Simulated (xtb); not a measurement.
The aim was a calculation of CH₂F₂, charge -1, doublet, at the geometry of the source list (a state made from the parent by changing its charge; the spin is typed, not shown lowest) with GFN2-xTB in xtb 6.7.1.

Here is a job for xtb.
```
$ xtb mol.xyz --gfn 2 --chrg -1 --uhf 1 --alpb c2cl2 --json

# file mol.xyz
5

F     -1.06630000    -0.74440000    -0.06750000
C     -0.00230000     0.07460000     0.00820000
F      1.10940000    -0.67610000    -0.08880000
H     -0.00830000     0.57280000     0.98710000
H     -0.03250000     0.77310000    -0.83900000
```

What the program printed (banner, timings and long lists left out):

```
   ID    Z sym.   atoms
    1    9 F      1, 3
    2    6 C      2
    3    1 H      4, 5

           -------------------------------------------------
          |                Calculation Setup                |
           -------------------------------------------------

########################################################################
[ERROR] Program stopped due to fatal error
-2- Could not setup defaults
-1- solv_model_loadInternalParam: solvent: 'c2cl2' is not parametrized
########################################################################
```

Why isn't this the intended calculation, and what should change?

The solvent name is misspelt. The program stops before any SCF cycle: `-1- solv_model_loadInternalParam: solvent: 'c2cl2' is not parametrized`. Mend: a solvent from the ALPB list, or none as in the mended run.
```diff
-$ xtb mol.xyz --gfn 2 --chrg -1 --uhf 1 --alpb c2cl2 --json
+$ xtb mol.xyz --gfn 2 --chrg -1 --uhf 1 --json
```
The mended run converges to -12.39082 Eh.
